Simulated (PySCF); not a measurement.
How exact exchange moves a shielding

Molecule: `FC=C1C=C1`, C₄H₃F.

Cartesian coordinates in Å; atom numbers follow the order of the lines, from 1:
```xyz
8

F     2.0609    0.5255    1.1688
C     1.0920   -0.3641    0.8763
C     0.0835   -0.0555    0.0758
C    -0.6472    0.8476   -0.7816
C    -1.1412   -0.3622   -0.6209
H     1.2222   -1.3334    1.3601
H    -0.7210    1.8348   -1.2301
H    -1.9178   -1.0892   -0.8463
```

GIAO shieldings (ppm, equivalent atoms averaged) in PySCF 2.14 on the PBE0-D3(BJ)/def2-SVP geometry, basis pcSseg-2, gas phase, non-relativistic:

| functional | exact exchange (%) | σ(F1) | σ(C4) | σ(C5) | σ(C2) |
| --- | --- | --- | --- | --- | --- |
| BLYP | 0 | 351.9 | 37.5 | 43.1 | 45.5 |
| BP86 | 0 | 353.7 | 41.0 | 46.5 | 50.3 |
| PBE | 0 | 351.4 | 40.9 | 46.4 | 50.0 |
| B3LYP | 20 | 370.5 | 40.2 | 46.8 | 50.7 |
| PBE0 | 25 | 374.0 | 44.4 | 51.0 | 56.4 |
| BHandHLYP | 50 | 393.9 | 44.7 | 52.6 | 58.3 |
| HF | 100 | 424.9 | 54.3 | 63.6 | 72.5 |

**Question.** Fit each shielding as a line in the percentage of exact exchange.

**Answer.** σ(F1) = 353.8 + 0.74 x (rms 2.2 ppm); σ(C4) = 39.4 + 0.14 x (rms 1.6 ppm); σ(C5) = 45.0 + 0.18 x (rms 1.5 ppm); σ(C2) = 48.3 + 0.23 x (rms 2.0 ppm). The functionals also differ in their semilocal parts, which the line can't hold; Hartree–Fock has no correlation at all.

**Question.** What does the line predict for mPW1PW91 (25 %), and what does the run give?

**Answer.** σ(F1): 372.3 predicted, 374.5 computed; σ(C4): 42.9 predicted, 43.7 computed; σ(C5): 49.5 predicted, 50.4 computed; σ(C2): 54.0 predicted, 55.7 computed ppm.

Cost: 8 timed runs behind this (inputs of 8 atoms) took 8.4 to 24 s of wall time each (median 16 s), on one thread of Arm Neoverse V1. For example: HF/pcSseg-2 NMR shielding, 8.4 s; BHandHLYP/pcSseg-2 NMR shielding, 16 s; PBE0/pcSseg-2 NMR shielding, 16 s; mPW1PW91/pcSseg-2 NMR shielding, 16 s; PBE/pcSseg-2 NMR shielding, 23 s; BLYP/pcSseg-2 NMR shielding, 24 s. Each time covers all that its run computed. The hosts were shared with other jobs, which can slow a run.
